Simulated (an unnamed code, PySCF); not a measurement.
Molecule: BCl3 (charge 0, triplet). 
Coordinates optimised at B3LYP-D3(BJ)/def2-TZVP (unnamed code):
```xyz
4

B      0.5880     0.2873     0.1186
Cl     1.3930    -0.9110    -0.8878
Cl    -0.6200    -0.3488     1.4641
Cl    -0.9459     1.1753    -0.6112
```
Charge 0, spin multiplicity 3.

Total electronic energies in hartree. Conventions: valence correlation only, UHF/UKS for unpaired electrons, spin-orbit terms neglected. Non-relativistic unless marked X2C. CBS(X,Y): correlation extrapolated as X^-3; Hartree-Fock from the larger set. The bracket is a focal-point correction in the basis named.

```
level                                                                             program  energy (Eh)
-------------------------------------------------------------------------  --------------  -----------
HF/cc-pV(D+d)Z                                                                    unnamed            …
HF/cc-pVTZ                                                                        unnamed  -1403.20209
HF/def2-TZVPD                                                                       PySCF  -1403.17995
PBE/def2-TZVPD                                                                    unnamed  -1404.85983
BLYP-D4/def2-TZVPD                                                        unnamed + dftd4  -1405.45126
revPBE/def2-TZVPD                                                                 unnamed  -1405.20180
B3LYP-D3(BJ)/def2-TZVPD                                                   unnamed + dftd3  -1405.50539
PBE0/6-31G*                                                                       unnamed  -1404.85970
PBE0-D4/def2-TZVP                                                         unnamed + dftd4  -1404.96861
LC-wPBE-D3(BJ)/def2-TZVPD                                                 unnamed + dftd3  -1405.04731
B2GP-PLYP-D3(BJ)/def2-TZVPD                                               unnamed + dftd3  -1404.88994
B2PLYP-D3(BJ)/def2-TZVPD                                                  unnamed + dftd3  -1405.03683
PBE-QIDH/def2-TZVPD                                                               unnamed            …
MP2/cc-pV(D+d)Z                                                                   unnamed  -1403.63516
MP2/cc-pVTZ                                                                       unnamed  -1403.84496
RI-MP2/aug-cc-pV(Q+d)Z                                                            unnamed  -1403.93143
RI-MP2/CBS(cc-pV(T+d)Z,cc-pV(Q+d)Z)                                               unnamed            …
CCSD/STO-3G                                                                       unnamed  -1388.11622
CCSD/cc-pV(D+d)Z                                                                  unnamed  -1403.67794
X2C-CCSD(T)/cc-pVTZ-DK                                                            unnamed  -1408.15980
RI-MP2/CBS(aug-cc-pV(T+d)Z,aug-cc-pV(Q+d)Z)+[CCSD(T)-MP2]/aug-cc-pV(D+d)Z         unnamed   -1404.0355
RI-MP2/CBS(cc-pV(T+d)Z,cc-pV(Q+d)Z)+[CCSD(T)-MP2]/cc-pV(D+d)Z                     unnamed   -1404.0287
RI-MP2/CBS(cc-pV(T+d)Z,cc-pV(Q+d)Z)+[CCSD(T)-MP2]/cc-pV(T+d)Z                     unnamed   -1404.0532
```

Task: What belongs in the gaps?

Result: 
- HF/cc-pV(D+d)Z, energy (Eh): -1403.15401
- PBE-QIDH/def2-TZVPD, energy (Eh): -1404.70019
- RI-MP2/CBS(cc-pV(T+d)Z,cc-pV(Q+d)Z), energy (Eh): -1403.9698
